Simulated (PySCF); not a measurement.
# quartet PO at 4 levels

Wanted: a comparison of 4 runs (UHF/STO-3G, UHF/3-21G, UB3LYP/6-31G*, USCS-MP2/cc-pVTZ) of quartet PO. 

Program for the calculation: PySCF 2.14.0.

1 further run of the same task is left out (set aside as unsound or not needed).

**1. The system as given**

PO has 2 atoms, charge 0, and is taken as a quartet. As SMILES of the parent species, `O=[P]`. The coordinates come from a PBE0-D4/def2-TZVP relaxation. That shape belongs to the parent species and isn't relaxed for this state.

Bond lengths: O1–P2 1.474 Å.

**2. The energy at UHF/STO-3G (run 1)**

Contents of input.py:

```python
from pyscf import gto, scf

molecule = gto.M(
    atom=[
    ('O', (0.000000, -0.000000, -0.009450)),
    ('P', (-0.000000, 0.000000, 1.464540)),
],
    verbose=3,
    max_memory=1860,
    spin=3,
    basis='sto-3g',
)

myscf = scf.UHF(molecule)
myscf.conv_tol = 1e-10
myscf.kernel()
if not myscf.converged:
    myscf = myscf.newton().run(myscf.mo_coeff, myscf.mo_occ)

etot = myscf.e_tot
print('E = %.10f Eh' % etot)
```

Started as:

```bash
$ OMP_NUM_THREADS=1 python input.py
```

Standard output:

```text
WARN: HOMO 0.00211509808471001 >= LUMO -0.392893177787251

converged SCF energy = -410.56004323008  <S^2> = 3.7527936  2S+1 = 4.0013966
E = -410.5600432301 Eh
```

Run time: 0.38 s. Hardware: 1 thread of Intel Xeon 6975P-C (Granite Rapids), shared host; peak memory 0.099 GiB.

**3. A single-point energy at UHF/3-21G (run 2)**

Contents of calc.py:

```python
from pyscf import gto, scf

system = gto.M(
    atom='''
O    0.000000   0.000000  -0.009450
P    0.000000   0.000000   1.464540
''',
    basis='3-21g',
    charge=0,
    verbose=4,
    spin=3,
    max_memory=1860,
)

hf = scf.UHF(system)
hf.conv_tol = 1e-10
hf.kernel()
if not hf.converged:
    hf = hf.newton().run(hf.mo_coeff, hf.mo_occ)

e_final = hf.e_tot
print('E = %.10f Eh' % e_final)
```

Started as:

```bash
$ OMP_NUM_THREADS=1 python calc.py
```

Standard output:

```text
PySCF version 2.14.0

[INPUT] num. atoms = 2
[INPUT] num. electrons = 23
[INPUT] charge = 0
[INPUT] spin (= nelec alpha-beta = 2S) = 3
[INPUT] symmetry False subgroup None
[INPUT] Mole.unit = angstrom
[INPUT] Symbol           X                Y                Z      unit          X                Y                Z       unit  Magmom
[INPUT]  1 O      0.000000000000   0.000000000000  -0.009450000000 AA    0.000000000000   0.000000000000  -0.017857911877 Bohr   0.0
[INPUT]  2 P      0.000000000000   0.000000000000   1.464540000000 AA    0.000000000000   0.000000000000   2.767579498471 Bohr   0.0

nuclear repulsion = 43.0812049677406
number of shells = 12
number of NR pGTOs = 42
number of NR cGTOs = 22
basis = 3-21g
ecp = {}

[... 20 lines left out ...]
WARN: HOMO -0.0913828317443206 >= LUMO -0.436229936238133
[... 58 lines left out ...]
converged SCF energy = -413.272718885052  <S^2> = 3.7596115  2S+1 = 4.0048029
E = -413.2727188851 Eh
```

Wall time 0.4 s (1 thread of Intel Xeon 6975P-C (Granite Rapids), shared host); peak memory 0.1 GiB.

Run 3 isn't shown in full; the table further down has it.

**4. The energy at USCS-MP2/cc-pVTZ (run 4)**

Contents of run.py:

```python
from pyscf import gto, mp

system = gto.Mole()
system.atom = 'O 0.000000 -0.000000 -0.009450; P -0.000000 0.000000 1.464540'
system.max_memory = 1860
system.spin = 3
system.basis = 'cc-pvtz'
system.verbose = 3
system.build()

mf = system.UHF()
mf.conv_tol = 1e-10
mf.kernel()
if not mf.converged:
    mf = mf.newton().run(mf.mo_coeff, mf.mo_occ)

pt = mp.MP2(mf, frozen=6).run()
energy = mf.e_tot + 1.2 * pt.e_corr_os + pt.e_corr_ss / 3
print('Final energy', energy)
```

Started as:

```bash
$ OMP_NUM_THREADS=1 python run.py
```

Standard output:

```text
WARN: HOMO -0.0951246580600145 >= LUMO -0.440718182251537

converged SCF energy = -415.493458880103  <S^2> = 3.7900478  2S+1 = 4.019974
E(UMP2) = -415.812841325707  E_corr = -0.31938244560386
E(SCS-UMP2) = -415.797963405665  E_corr = -0.304504525562299
Final energy -415.79796340566537
```

Wall time 0.9 s (1 thread of Intel Xeon 6975P-C (Granite Rapids), shared host); peak memory 0.14 GiB.

**5. All runs side by side**

```
run                                level  integration grid  frozen core orbitals  energy (Eh)  dipole moment (D) of the reference  HOMO energy (eV)  LUMO energy (eV)  wall time
  1                           UHF/STO-3G                 –                     –  -410.560043                                0.87             -5.36              4.28     0.38 s
  2                            UHF/3-21G                 –                     –  -413.272719                                1.21             -9.25             -1.12      0.4 s
  3  UB3LYP/6-31G* (spherical functions)                 5                     –  -416.365833                                1.60             -5.75                 –      2.6 s
  4                     USCS-MP2/cc-pVTZ                 –                     6  -415.797963                                2.28             -9.94             -2.42      0.9 s
```

**6. Results**

| quantity | value |
| --- | --- |
| run 4: total energy | -415.79796 Eh |
| run 4: dipole moment (Hartree–Fock density) | 2.28 D |
| run 4: HOMO energy (Hartree–Fock orbitals) (highest over α and β) | -9.94 eV |
| run 4: LUMO energy (Hartree–Fock orbitals) (lowest over α and β) | -2.42 eV |
| run 4: correlation energy (6 core orbitals frozen) | -304.5 mEh |
| run 4: ⟨S²⟩ of the reference determinant | 3.790 |

In words: Over runs 1, 2, 3 the dipole moment (its size) runs from 0.87 D (UHF/STO-3G) to 1.60 D (UB3LYP/6-31G*). The two ends differ in method and basis. In run 1 the basis is minimal, so the values are rough. All runs together took 4.3 s, the longest 2.6 s.
